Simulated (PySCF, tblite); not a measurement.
# C2H3N3: protonation, part 3 of 4

tblite 0.8.0 and PySCF 2.14.0. Atoms count from 0.

### 23 Harmonic vibrations (C₂H₄N₃+, C1=NC=N[NH2+]1): B3LYP-D3(BJ)/def2-SVP

What the job is given:

```
{"job": {"xc": "B3LYP", "basis": "def2-SVP", "d3": "d3bj", "grid": 2, "kind": "hessian"}, "charge": 1, "multiplicity": 1}
C      1.277499    -0.069109    -0.104551
N      0.521023     1.128496    -0.189537
C     -0.675285     0.805626     0.047569
N     -0.744356    -0.673883     0.304972
N      0.624446    -1.141878     0.173596
H      2.358572    -0.076080    -0.267732
H     -1.579901     1.420587     0.083333
H     -1.343026    -1.188558    -0.369865
H     -1.094349    -0.917640     1.252025
```

The program printed:

```text
coarse grid: 7840 points
cycle   1  E = -242.2444448188  dE =  1.138e+00  |g| = 5.516e-01  |ddm| = 3.246e+00
cycle   2  E = -242.0498069209  dE =  1.946e-01  |g| = 1.106e+00  |ddm| = 1.467e+00
cycle   3  E = -242.3194172197  dE = -2.696e-01  |g| = 1.091e-01  |ddm| = 9.320e-01
cycle   4  E = -242.3210887101  dE = -1.671e-03  |g| = 6.863e-02  |ddm| = 1.352e-01
cycle   5  E = -242.3220915247  dE = -1.003e-03  |g| = 1.938e-02  |ddm| = 5.991e-02
cycle   6  E = -242.3221581051  dE = -6.658e-05  |g| = 8.134e-03  |ddm| = 1.951e-02
cycle   7  E = -242.3221731415  dE = -1.504e-05  |g| = 1.709e-03  |ddm| = 7.727e-03
cycle   8  E = -242.3221737920  dE = -6.505e-07  |g| = 4.172e-04  |ddm| = 1.642e-03
final grid: 76880 points
cycle   9  E = -242.3545393737  dE = -2.430e-05  |g| = 3.518e-03  |ddm| = 1.578e-02
cycle  10  E = -242.3545380527  dE =  1.321e-06  |g| = 4.423e-03  |ddm| = 6.669e-03
cycle  11  E = -242.3545421651  dE = -4.112e-06  |g| = 9.827e-04  |ddm| = 3.764e-03
cycle  12  E = -242.3545423831  dE = -2.180e-07  |g| = 2.922e-04  |ddm| = 9.780e-04
cycle  13  E = -242.3545423999  dE = -1.674e-08  |g| = 1.063e-04  |ddm| = 2.900e-04
cycle  14  E = -242.3545424022  dE = -2.316e-09  |g| = 2.288e-05  |ddm| = 8.932e-05
cycle  15  E = -242.3545424022  dE = -5.400e-11  |g| = 1.630e-05  |ddm| = 2.891e-05
cycle  16  E = -242.3545424023  dE = -6.429e-11  |g| = 1.666e-06  |ddm| = 1.385e-05
converged SCF energy = -242.3545424023

mode    cm-1
  1     401.4
  2     575.7
  3     757.4
  4     775.1
  5     853.7
  6     901.4
  7     918.2
  8     944.0
  9    1005.0
 10    1079.6
 11    1183.4
 12    1231.1
 13    1266.6
 14    1280.9
 15    1534.2
 16    1610.3
 17    1709.5
 18    3233.3
 19    3247.2
 20    3328.1
 21    3375.7
ZPE 186.689  H(298)-E 199.240  G(298)-E 117.246 kJ/mol  S 275.01 J/(mol K)
```

Wall time 2 min (1 thread of Arm Neoverse N1, shared host); peak memory 1.4 GiB.

Zero-point energy 186.69 kJ/mol (xTB gave 174.62).

### 24 Single point (C2H4N3+, C1=NC=N[NH2+]1): B3LYP-D3(BJ)/def2-TZVP

Geometry: B3LYP-D3(BJ)/def2-SVP.

The job, as its differences from that of step 23:

```diff
@@ -1,2 +1,2 @@
-{"job": {"xc": "B3LYP", "basis": "def2-SVP", "d3": "d3bj", "grid": 2, "kind": "hessian"}, "charge": 1, "multiplicity": 1}
+{"job": {"kind": "sp", "xc": "B3LYP", "basis": "def2-TZVP", "d3": "d3bj", "grid": 2}, "charge": 1, "multiplicity": 1}
 C      1.277499    -0.069109    -0.104551
```

The program printed:

```text
coarse grid: 7840 points
cycle   1  E = -242.5663649916  dE =  1.147e+00  |g| = 5.412e-01  |ddm| = 2.312e+00
cycle   2  E = -242.3770115022  dE =  1.894e-01  |g| = 1.109e+00  |ddm| = 1.066e+00
cycle   3  E = -242.6378036526  dE = -2.608e-01  |g| = 1.091e-01  |ddm| = 6.312e-01
cycle   4  E = -242.6392960928  dE = -1.492e-03  |g| = 7.211e-02  |ddm| = 9.578e-02
cycle   5  E = -242.6403438964  dE = -1.048e-03  |g| = 1.990e-02  |ddm| = 4.294e-02
cycle   6  E = -242.6404058638  dE = -6.197e-05  |g| = 9.165e-03  |ddm| = 1.388e-02
cycle   7  E = -242.6404241263  dE = -1.826e-05  |g| = 1.842e-03  |ddm| = 5.882e-03
cycle   8  E = -242.6404248006  dE = -6.743e-07  |g| = 5.507e-04  |ddm| = 1.234e-03
final grid: 76880 points
cycle   9  E = -242.6318187934  dE = -4.080e-05  |g| = 4.553e-03  |ddm| = 3.443e-02
cycle  10  E = -242.6318164766  dE =  2.317e-06  |g| = 5.580e-03  |ddm| = 5.962e-03
cycle  11  E = -242.6318224588  dE = -5.982e-06  |g| = 1.443e-03  |ddm| = 3.437e-03
cycle  12  E = -242.6318228845  dE = -4.257e-07  |g| = 4.879e-04  |ddm| = 1.006e-03
cycle  13  E = -242.6318229317  dE = -4.727e-08  |g| = 1.384e-04  |ddm| = 3.010e-04
cycle  14  E = -242.6318229353  dE = -3.591e-09  |g| = 3.497e-05  |ddm| = 8.336e-05
converged SCF energy = -242.6318229353
```

Wall time 10 s (1 thread of Arm Neoverse N1, shared host).

### 25 Single point (C₂H₄N₃+, C1=NC=N[NH2+]1): B3LYP-D3(BJ)/def2-TZVP in cyclohexane

Geometry: B3LYP-D3(BJ)/def2-SVP.

The job, as its differences from that of step 24:

```diff
@@ -1,2 +1,2 @@
-{"job": {"kind": "sp", "xc": "B3LYP", "basis": "def2-TZVP", "d3": "d3bj", "grid": 2}, "charge": 1, "multiplicity": 1}
+{"job": {"kind": "sp", "xc": "B3LYP", "basis": "def2-TZVP", "d3": "d3bj", "grid": 2, "solvent": "cyclohexane"}, "charge": 1, "multiplicity": 1}
 C      1.277499    -0.069109    -0.104551
```

The program printed:

```text
final grid: 76880 points
cycle   1  E = -242.6893336870  dE = -1.788e-04  |g| = 4.339e-02  |ddm| = 1.473e-01
cycle   2  E = -242.6879015266  dE =  1.432e-03  |g| = 9.253e-02  |ddm| = 7.481e-02
cycle   3  E = -242.6897917828  dE = -1.890e-03  |g| = 3.841e-03  |ddm| = 4.701e-02
cycle   4  E = -242.6897943812  dE = -2.598e-06  |g| = 2.224e-03  |ddm| = 3.343e-03
cycle   5  E = -242.6897953194  dE = -9.382e-07  |g| = 3.981e-04  |ddm| = 1.199e-03
cycle   6  E = -242.6897953406  dE = -2.123e-08  |g| = 2.578e-04  |ddm| = 3.416e-04
cycle   7  E = -242.6897953543  dE = -1.371e-08  |g| = 3.761e-05  |ddm| = 1.523e-04
cycle   8  E = -242.6897953546  dE = -2.689e-10  |g| = 1.334e-05  |ddm| = 2.550e-05
converged SCF energy = -242.6897953546
```

Run time: 10 s. Hardware: 1 thread of Arm Neoverse N1, shared host.

### 26 Protonation: B3LYP-D3(BJ)/def2-TZVP

This step combines the energies above: geometries from B3LYP-D3(BJ)/def2-SVP, zero-point and thermal terms from B3LYP-D3(BJ)/def2-SVP.

What the job is given:

```
{"job": {"kind": "pa", "geom": {"xc": "B3LYP", "basis": "def2-SVP", "d3": "d3bj", "grid": 1}, "hess": 1, "level": {"xc": "B3LYP", "basis": "def2-TZVP", "d3": "d3bj", "solvents": ["cyclohexane"]}}, "charge": 0, "multiplicity": 1}
C      1.245908    -0.034545    -0.023731
N      0.536046     1.128543     0.013306
C     -0.714886     0.712541     0.020285
N     -0.742243    -0.641216    -0.011318
N      0.510256    -1.135654    -0.039698
H      2.334765    -0.072278    -0.039625
H     -1.611961     1.330999     0.046916
H     -1.538814    -1.268467    -0.015019
```

Output (the driver's rows laid out field by field):

```text
protonation site by site, B3LYP-D3(BJ)/def2-TZVP // B3LYP-D3(BJ)/def2-SVP

row 1
  formula                 C2H4N3
  charge                  1
  multiplicity            1
  smiles                  c1n[nH]c[nH+]1
  kept                    yes
  pieces                  1
  point_group             Cs
  atom                    1
  element                 N
  electronic              925.48
  enthalpy                896.77
  free_energy             864.75
  solution                cyclohexane 991.19
  share_gas               1.0
  share_solution          cyclohexane 1.0

row 2
  formula                 C2H4N3
  charge                  1
  multiplicity            1
  smiles                  C1=[N+]=CNN1
  kept                    yes
  pieces                  1
  point_group             C2v
  atom                    4
  element                 N
  electronic              880.28
  enthalpy                852.93
  free_energy             819.75
  solution                cyclohexane 950.02
  share_gas               1.307e-08
  share_solution          cyclohexane 6.128e-08

row 3
  formula                 C2H4N3
  charge                  1
  multiplicity            1
  smiles                  C1=NC=N[NH2+]1
  kept                    yes
  pieces                  1
  point_group             Cs
  atom                    3
  element                 N
  electronic              723.02
  enthalpy                699.45
  free_energy             668.61
  solution                cyclohexane 805.26
  share_gas               4.343e-35
  share_solution          cyclohexane 2.67e-33
```

It took 9.8 min on 1 thread of Arm Neoverse N1, shared host.

Energy given off on adding a proton (kJ/mol, gas phase, 298 K for the thermal columns):

| site | product | electronic | enthalpy | free energy |
| --- | --- | --- | --- | --- |
| N1 | c1n[nH]c[nH+]1 | 925.5 | 896.8 | 864.8 |
| N4 | C1=[N+]=CNN1 | 880.3 | 852.9 | 819.8 |
| N3 | C1=NC=N[NH2+]1 | 723.0 | 699.5 | 668.6 |

Free energies in a continuum (kJ/mol, same sign; the bare proton is left unsolvated, so these are no solution acidities or basicities): cyclohexane: N1 991.2, N4 950.0, N3 805.3.

### 27 Single point (C2H3N3): BLYP-D3(BJ)/6-311++G(2d,2p)

Geometry: B3LYP-D3(BJ)/def2-SVP.

What the job is given:

```
{"job": {"kind": "sp", "xc": "BLYP", "basis": "6-311++G(2d,2p)", "d3": "d3bj", "grid": 2}, "charge": 0, "multiplicity": 1}
C      1.245908    -0.034545    -0.023731
N      0.536046     1.128543     0.013306
C     -0.714886     0.712541     0.020285
N     -0.742243    -0.641216    -0.011318
N      0.510256    -1.135654    -0.039698
H      2.334765    -0.072278    -0.039625
H     -1.611961     1.330999     0.046916
H     -1.538814    -1.268467    -0.015019
```

The program printed:

```text
coarse grid: 7224 points
cycle   1  E = -242.2341024323  dE =  8.327e-01  |g| = 4.437e-01  |ddm| = 2.405e+00
cycle   2  E = -242.0073509054  dE =  2.268e-01  |g| = 1.070e+00  |ddm| = 1.511e+00
cycle   3  E = -242.2779392981  dE = -2.706e-01  |g| = 1.627e-01  |ddm| = 1.091e+00
cycle   4  E = -242.2823613189  dE = -4.422e-03  |g| = 8.298e-02  |ddm| = 1.761e-01
cycle   5  E = -242.2835525055  dE = -1.191e-03  |g| = 3.901e-02  |ddm| = 7.160e-02
cycle   6  E = -242.2838602988  dE = -3.078e-04  |g| = 1.443e-02  |ddm| = 3.459e-02
cycle   7  E = -242.2839053081  dE = -4.501e-05  |g| = 4.497e-03  |ddm| = 1.284e-02
cycle   8  E = -242.2839099864  dE = -4.678e-06  |g| = 4.339e-04  |ddm| = 3.469e-03
final grid: 71512 points
cycle   9  E = -242.2752225171  dE = -5.136e-05  |g| = 7.091e-03  |ddm| = 7.618e-02
cycle  10  E = -242.2751996831  dE =  2.283e-05  |g| = 1.219e-02  |ddm| = 1.420e-02
cycle  11  E = -242.2752306011  dE = -3.092e-05  |g| = 3.288e-03  |ddm| = 1.009e-02
cycle  12  E = -242.2752329709  dE = -2.370e-06  |g| = 8.912e-04  |ddm| = 2.630e-03
cycle  13  E = -242.2752331091  dE = -1.382e-07  |g| = 4.418e-04  |ddm| = 8.623e-04
cycle  14  E = -242.2752331497  dE = -4.068e-08  |g| = 8.065e-05  |ddm| = 3.407e-04
cycle  15  E = -242.2752331505  dE = -7.427e-10  |g| = 5.641e-05  |ddm| = 9.535e-05
converged SCF energy = -242.2752331505
```

Wall time 16 s (1 thread of Arm Neoverse N1, shared host).

### 28 Single point (C₂H₄N₃+, c1n[nH]c[nH+]1): BLYP-D3(BJ)/6-311++G(2d,2p)

Geometry: B3LYP-D3(BJ)/def2-SVP.

What the job is given:

```
{"job": {"kind": "sp", "xc": "BLYP", "basis": "6-311++G(2d,2p)", "d3": "d3bj", "grid": 2}, "charge": 1, "multiplicity": 1}
C      1.280347    -0.140942     0.062396
N      0.533361     0.996606     0.276815
C     -0.756540     0.649565     0.172062
N     -0.750313    -0.649610    -0.095007
N      0.497362    -1.158673    -0.167288
H      2.369289    -0.174111     0.084239
H     -1.626299     1.297027     0.282792
H     -1.557538    -1.258853    -0.241380
H      0.885118     1.933243     0.479027
```

The program printed:

```text
coarse grid: 7840 points
cycle   1  E = -242.6125041050  dE =  1.130e+00  |g| = 2.970e-01  |ddm| = 2.449e+00
cycle   2  E = -242.5465855362  dE =  6.592e-02  |g| = 6.072e-01  |ddm| = 1.061e+00
cycle   3  E = -242.6312164725  dE = -8.463e-02  |g| = 1.221e-01  |ddm| = 6.661e-01
cycle   4  E = -242.6335799595  dE = -2.363e-03  |g| = 5.879e-02  |ddm| = 9.807e-02
cycle   5  E = -242.6342370579  dE = -6.571e-04  |g| = 2.114e-02  |ddm| = 4.680e-02
cycle   6  E = -242.6343307397  dE = -9.368e-05  |g| = 6.696e-03  |ddm| = 1.697e-02
cycle   7  E = -242.6343398934  dE = -9.154e-06  |g| = 1.475e-03  |ddm| = 4.284e-03
final grid: 76880 points
cycle   8  E = -242.6240822201  dE = -5.781e-05  |g| = 7.149e-03  |ddm| = 6.477e-02
cycle   9  E = -242.6240615282  dE =  2.069e-05  |g| = 1.182e-02  |ddm| = 1.627e-02
cycle  10  E = -242.6240894400  dE = -2.791e-05  |g| = 3.944e-03  |ddm| = 1.200e-02
cycle  11  E = -242.6240929303  dE = -3.490e-06  |g| = 8.337e-04  |ddm| = 2.871e-03
cycle  12  E = -242.6240930560  dE = -1.256e-07  |g| = 3.387e-04  |ddm| = 6.744e-04
cycle  13  E = -242.6240930808  dE = -2.481e-08  |g| = 5.412e-05  |ddm| = 2.379e-04
cycle  14  E = -242.6240930812  dE = -4.494e-10  |g| = 2.699e-05  |ddm| = 5.074e-05
converged SCF energy = -242.6240930812
```

It took 18 s on 1 thread of Arm Neoverse N1, shared host.

### 29 Single point (C2H3N3): BLYP-D3(BJ)/6-311++G(2d,2p) in ethanol

Geometry: B3LYP-D3(BJ)/def2-SVP.

What the job is given:

```
{"job": {"kind": "sp", "xc": "BLYP", "basis": "6-311++G(2d,2p)", "d3": "d3bj", "grid": 2, "solvent": "ethanol"}, "charge": 0, "multiplicity": 1}
C      1.245908    -0.034545    -0.023731
N      0.536046     1.128543     0.013306
C     -0.714886     0.712541     0.020285
N     -0.742243    -0.641216    -0.011318
N      0.510256    -1.135654    -0.039698
H      2.334765    -0.072278    -0.039625
H     -1.611961     1.330999     0.046916
H     -1.538814    -1.268467    -0.015019
```

The program printed:

```text
final grid: 71512 points
cycle   1  E = -242.2880416080  dE = -7.892e-04  |g| = 7.672e-02  |ddm| = 3.290e-01
cycle   2  E = -242.2808380100  dE =  7.204e-03  |g| = 1.976e-01  |ddm| = 1.852e-01
cycle   3  E = -242.2895073343  dE = -8.669e-03  |g| = 1.135e-02  |ddm| = 1.202e-01
cycle   4  E = -242.2895278744  dE = -2.054e-05  |g| = 7.216e-03  |ddm| = 1.502e-02
cycle   5  E = -242.2895389236  dE = -1.105e-05  |g| = 2.281e-03  |ddm| = 6.111e-03
cycle   6  E = -242.2895401065  dE = -1.183e-06  |g| = 3.500e-04  |ddm| = 1.639e-03
cycle   7  E = -242.2895401227  dE = -1.618e-08  |g| = 2.150e-04  |ddm| = 3.468e-04
cycle   8  E = -242.2895401334  dE = -1.064e-08  |g| = 1.602e-05  |ddm| = 1.382e-04
cycle   9  E = -242.2895401334  dE = -5.235e-11  |g| = 4.122e-06  |ddm| = 1.629e-05
converged SCF energy = -242.2895401334
```

It took 8.2 s on 1 thread of Arm Neoverse N1, shared host.

### 30 Single point (C₂H₄N₃+, c1n[nH]c[nH+]1): BLYP-D3(BJ)/6-311++G(2d,2p) in ethanol

Geometry: B3LYP-D3(BJ)/def2-SVP.

What the job is given:

```
{"job": {"kind": "sp", "xc": "BLYP", "basis": "6-311++G(2d,2p)", "d3": "d3bj", "grid": 2, "solvent": "ethanol"}, "charge": 1, "multiplicity": 1}
C      1.280347    -0.140942     0.062396
N      0.533361     0.996606     0.276815
C     -0.756540     0.649565     0.172062
N     -0.750313    -0.649610    -0.095007
N      0.497362    -1.158673    -0.167288
H      2.369289    -0.174111     0.084239
H     -1.626299     1.297027     0.282792
H     -1.557538    -1.258853    -0.241380
H      0.885118     1.933243     0.479027
```

The program printed:

```text
final grid: 76880 points
cycle   1  E = -242.7273641370  dE = -2.034e-04  |g| = 8.568e-02  |ddm| = 3.184e-01
cycle   2  E = -242.7174804988  dE =  9.884e-03  |g| = 2.252e-01  |ddm| = 2.624e-01
cycle   3  E = -242.7291764905  dE = -1.170e-02  |g| = 1.442e-02  |ddm| = 1.732e-01
cycle   4  E = -242.7292179345  dE = -4.144e-05  |g| = 6.721e-03  |ddm| = 1.257e-02
cycle   5  E = -242.7292282009  dE = -1.027e-05  |g| = 1.338e-03  |ddm| = 4.967e-03
cycle   6  E = -242.7292285305  dE = -3.295e-07  |g| = 4.623e-04  |ddm| = 8.677e-04
cycle   7  E = -242.7292285680  dE = -3.756e-08  |g| = 1.488e-04  |ddm| = 3.161e-04
cycle   8  E = -242.7292285730  dE = -4.964e-09  |g| = 1.599e-05  |ddm| = 1.016e-04
converged SCF energy = -242.7292285730
```

Wall time 9.2 s (1 thread of Arm Neoverse N1, shared host).

### 31 Single point (C₂H₄N₃+, C1=[N+]=CNN1): BLYP-D3(BJ)/6-311++G(2d,2p)

Geometry: B3LYP-D3(BJ)/def2-SVP.

What the job is given:

```
{"job": {"kind": "sp", "xc": "BLYP", "basis": "6-311++G(2d,2p)", "d3": "d3bj", "grid": 2}, "charge": 1, "multiplicity": 1}
C      1.302668     0.013131    -0.036101
N      0.552929     1.109289     0.018552
C     -0.705215     0.681090     0.018866
N     -0.748691    -0.660537    -0.034453
N      0.531709    -1.086513    -0.069427
H      2.393383    -0.030249    -0.053302
H     -1.603982     1.299618     0.056183
H     -1.541469    -1.304332    -0.048801
H      0.779543    -2.076435    -0.112459
```

The program printed:

```text
coarse grid: 7840 points
cycle   1  E = -242.5548512484  dE =  1.187e+00  |g| = 4.921e-01  |ddm| = 2.486e+00
cycle   2  E = -242.1449393252  dE =  4.099e-01  |g| = 1.391e+00  |ddm| = 2.302e+00
cycle   3  E = -242.6163233861  dE = -4.714e-01  |g| = 6.941e-02  |ddm| = 1.790e+00
cycle   4  E = -242.6168102337  dE = -4.868e-04  |g| = 4.816e-02  |ddm| = 1.144e-01
cycle   5  E = -242.6171182761  dE = -3.080e-04  |g| = 2.771e-02  |ddm| = 4.328e-02
cycle   6  E = -242.6172933669  dE = -1.751e-04  |g| = 2.228e-03  |ddm| = 1.655e-02
cycle   7  E = -242.6172944660  dE = -1.099e-06  |g| = 5.678e-04  |ddm| = 2.395e-03
final grid: 76880 points
cycle   8  E = -242.6070639381  dE = -5.731e-05  |g| = 6.912e-03  |ddm| = 8.289e-02
cycle   9  E = -242.6070481882  dE =  1.575e-05  |g| = 1.093e-02  |ddm| = 1.284e-02
cycle  10  E = -242.6070718668  dE = -2.368e-05  |g| = 2.632e-03  |ddm| = 8.054e-03
cycle  11  E = -242.6070733194  dE = -1.453e-06  |g| = 7.542e-04  |ddm| = 1.977e-03
cycle  12  E = -242.6070734228  dE = -1.034e-07  |g| = 4.017e-04  |ddm| = 7.736e-04
cycle  13  E = -242.6070734574  dE = -3.460e-08  |g| = 6.273e-05  |ddm| = 3.149e-04
cycle  14  E = -242.6070734581  dE = -7.618e-10  |g| = 1.555e-05  |ddm| = 6.927e-05
converged SCF energy = -242.6070734581
```

Run time: 18 s. Hardware: 1 thread of Arm Neoverse N1, shared host.

### 32 Single point (C2H4N3+, C1=[N+]=CNN1): BLYP-D3(BJ)/6-311++G(2d,2p) in ethanol

Geometry: B3LYP-D3(BJ)/def2-SVP.

The job, as its differences from that of step 31:

```diff
@@ -1,2 +1,2 @@
-{"job": {"kind": "sp", "xc": "BLYP", "basis": "6-311++G(2d,2p)", "d3": "d3bj", "grid": 2}, "charge": 1, "multiplicity": 1}
+{"job": {"kind": "sp", "xc": "BLYP", "basis": "6-311++G(2d,2p)", "d3": "d3bj", "grid": 2, "solvent": "ethanol"}, "charge": 1, "multiplicity": 1}
 C      1.302668     0.013131    -0.036101
```

The program printed:

```text
final grid: 76880 points
cycle   1  E = -242.7118964544  dE =  1.013e-03  |g| = 1.332e-01  |ddm| = 3.949e-01
cycle   2  E = -242.6847100155  dE =  2.719e-02  |g| = 3.709e-01  |ddm| = 3.241e-01
cycle   3  E = -242.7164099784  dE = -3.170e-02  |g| = 1.526e-02  |ddm| = 2.251e-01
cycle   4  E = -242.7164585563  dE = -4.858e-05  |g| = 7.885e-03  |ddm| = 1.516e-02
cycle   5  E = -242.7164714569  dE = -1.290e-05  |g| = 1.749e-03  |ddm| = 5.005e-03
cycle   6  E = -242.7164721124  dE = -6.555e-07  |g| = 3.519e-04  |ddm| = 1.303e-03
cycle   7  E = -242.7164721398  dE = -2.739e-08  |g| = 3.688e-05  |ddm| = 2.578e-04
cycle   8  E = -242.7164721401  dE = -3.184e-10  |g| = 4.841e-06  |ddm| = 2.839e-05
converged SCF energy = -242.7164721401
```

Run time: 8.6 s. Hardware: 1 thread of Arm Neoverse N1, shared host.

(Continued in part 4 of 4.)
